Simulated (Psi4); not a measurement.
# MN15/def2-TZVPPD (density fitting, sweep point 5) run of SiNH4F (SMILES N[SiH2]F)

Aim: the vertical singlet–triplet gap of SiNH4F at MN15/def2-TZVPPD (density fitting, sweep point 5), from 2 runs. 

Program for the calculation: Psi4 1.11.

## 1. The structure to begin with

SiNH4F: 7 atoms, total charge 0, spin state singlet. SMILES: `N[SiH2]F`. Geometry: relaxed at PBE0-D4/def2-TZVP. This is one conformer, not always the lowest.

Bond lengths: N1–Si2 1.696 Å, Si2–F3 1.605 Å, N1–H4 1.006 Å, N1–H5 1.006 Å, Si2–H6 1.479 Å, Si2–H7 1.479 Å. Angles: N1–Si2–F3 114.6°, N1–Si2–H6 108.3°, N1–Si2–H7 108.3°, F3–Si2–H6 105.8°, F3–Si2–H7 105.8°, Si2–N1–H4 122.0°, Si2–N1–H5 122.0°, H6–Si2–H7 114.0°, H4–N1–H5 111.8°.

## 2. The energy at MN15/def2-TZVPPD (density fitting, sweep point 5)

fh4nsi.inp reads:

```
memory 1.6 GB

molecule {
  0 1
  N     -0.761500     0.339000    -0.625200
  Si     0.531100    -0.115700     0.373400
  F      0.515100    -1.653900     0.829800
  H     -0.786600     0.105100    -1.603600
  H     -1.682200     0.513500    -0.258400
  H      0.455900     0.676200     1.620700
  H      1.789400     0.068000    -0.382300
  units angstrom
  symmetry c1
}

set basis def2-TZVPPD
set puream true
set scf_type df
set dft_radial_points 99
set dft_spherical_points 590

E, wfn = energy("mn15", return_wfn=True)
```

On the command line:

```bash
psi4 -n 1 fh4nsi.inp fh4nsi.out
```

fh4nsi.out (excerpt; [...] marks lines left out):

```text
[...]
  Running in c1 symmetry.
[...]
  Nuclear repulsion =  118.587946664010346
[...]
  Multiplicity = 1
[...]
  Nalpha       = 17
  Nbeta        = 17
[...]
    Number of basis functions: 193
[...]
   @DF-RKS iter   1:  -446.14409506068893   -3.28254e-01   4.51884e-03 DIIS/ADIIS
[...]
   @DF-RKS iter   8:  -446.41948367431701   -1.24442e-07   2.61289e-07 DIIS
[...]
    Orbital Energies [Eh]
    ---------------------
    Doubly Occupied:
       1A    -65.287337     2A    -24.262853     3A    -14.091863
       4A     -5.179641     5A     -3.703419     6A     -3.701382
       7A     -3.700844     8A     -1.210871     9A     -0.908207
      10A     -0.600571    11A     -0.552008    12A     -0.515700
      13A     -0.496543    14A     -0.492888    15A     -0.419621
      16A     -0.371436    17A     -0.335302
[...]
  @DF-RKS Final Energy:  -446.41948367431701
   => Energetics <=
    Nuclear Repulsion Energy =            118.5879466640103459
    One-Electron Energy =                -853.7027350161213235
    Two-Electron Energy =                 311.3979481827624340
    DFT Exchange-Correlation Energy =     -22.7026435049684565
    Empirical Dispersion Energy =           0.0000000000000000
    VV10 Nonlocal Energy =                  0.0000000000000000
    Total Energy =                       -446.4194836743170072
[...]
 Multipole Moments:
 ------------------------------------------------------------------------------------
     Multipole            Electronic (a.u.)      Nuclear  (a.u.)        Total (a.u.)
 ------------------------------------------------------------------------------------
 L = 1.  Multiply by 2.5417464519 to convert [e a0] to [Debye]
 Dipole X            :          0.7948585           -1.2795139           -0.4846554
 Dipole Y            :         -3.6752120            4.0745897            0.3993777
 Dipole Z            :          1.6447888           -2.0888265           -0.4440377
 Magnitude           :                                                    0.7691312
[...]
```

Wall time 37 s (1 thread of AMD EPYC 9R45 (Zen 5), shared host); peak memory 1.2 GiB.

## 3. The triplet, same level

input.inp reads:

```
memory 1.6 GB

molecule geom {
  0 3
  N     -0.761500     0.339000    -0.625200
  Si     0.531100    -0.115700     0.373400
  F      0.515100    -1.653900     0.829800
  H     -0.786600     0.105100    -1.603600
  H     -1.682200     0.513500    -0.258400
  H      0.455900     0.676200     1.620700
  H      1.789400     0.068000    -0.382300
  symmetry c1
}

set {
  basis                def2-TZVPPD
  reference            uks
  puream               true
  scf_type             df
  dft_radial_points    99
  dft_spherical_points 590
  maxiter              150
}

e, wfn = energy('mn15', return_wfn=True)
print_variables()
```

On the command line:

```bash
psi4 -n 1 input.inp input.out
```

input.out (excerpt; [...] marks lines left out):

```text
[...]
  Running in c1 symmetry.
[...]
  Nuclear repulsion =  118.587946664010346
[...]
  Multiplicity = 3
[...]
  Nalpha       = 18
  Nbeta        = 16
[...]
    Number of basis functions: 193
[...]
   @DF-UKS iter   1:  -445.77466099759920    4.11800e-02   4.82299e-03 DIIS/ADIIS
[...]
   @DF-UKS iter  14:  -446.17250115377169   -1.25756e-07   3.62239e-07 DIIS
[...]
   @S^2 Observed:                2.002524379E+00
[...]
    Orbital Energies [Eh]
    ---------------------
    Alpha Occupied:
       1A    -65.333396     2A    -24.298829     3A    -14.256696
       4A     -5.227127     5A     -3.751507     6A     -3.749572
       7A     -3.746570     8A     -1.244874     9A     -1.065157
      10A     -0.685579    11A     -0.679879    12A     -0.585873
      13A     -0.547324    14A     -0.525808    15A     -0.499764
      16A     -0.468742    17A     -0.401968    18A     -0.110661
    Alpha Virtual:
      19A      0.007212    20A      0.027983    21A      0.039925
      22A      0.050195    23A      0.051692    24A      0.088613
      25A      0.101523    26A      0.105462    27A      0.128973
[...]
  @DF-UKS Final Energy:  -446.17250115377169
   => Energetics <=
    Nuclear Repulsion Energy =            118.5879466640103459
    One-Electron Energy =                -851.3460874632937703
    Two-Electron Energy =                 309.2024100448728063
    DFT Exchange-Correlation Energy =     -22.6167703993611049
    Empirical Dispersion Energy =           0.0000000000000000
    VV10 Nonlocal Energy =                  0.0000000000000000
    Total Energy =                       -446.1725011537716910
[...]
 Multipole Moments:
 ------------------------------------------------------------------------------------
     Multipole            Electronic (a.u.)      Nuclear  (a.u.)        Total (a.u.)
 ------------------------------------------------------------------------------------
 L = 1.  Multiply by 2.5417464519 to convert [e a0] to [Debye]
 Dipole X            :          1.3847017           -1.2795139            0.1051878
 Dipole Y            :         -3.5026951            4.0745897            0.5718946
 Dipole Z            :          1.9851043           -2.0888265           -0.1037222
 Magnitude           :                                                    0.5906659
[...]
```

Wall time 1.8 min (1 thread of AMD EPYC 9R45 (Zen 5), shared host); peak memory 1.2 GiB.

## 4. Results

At MN15/def2-TZVPPD (density fitting, sweep point 5):

| quantity | value |
| --- | --- |
| singlet: total energy | -446.41948 Eh |
| singlet: dipole moment | 1.95 D |
| singlet: HOMO energy | -9.12 eV |
| singlet: LUMO energy | 0.90 eV |
| singlet: HOMO–LUMO gap | 10.03 eV |
| triplet: total energy | -446.17250 Eh |
| triplet: dipole moment | 1.50 D |
| triplet: HOMO energy (highest over α and β) | -3.01 eV |
| triplet: ⟨S²⟩ | 2.003 |
| vertical energy of the triplet above the singlet | 6.721 eV |

At this shape the triplet lies 6.72 eV (648 kJ/mol) above the singlet.
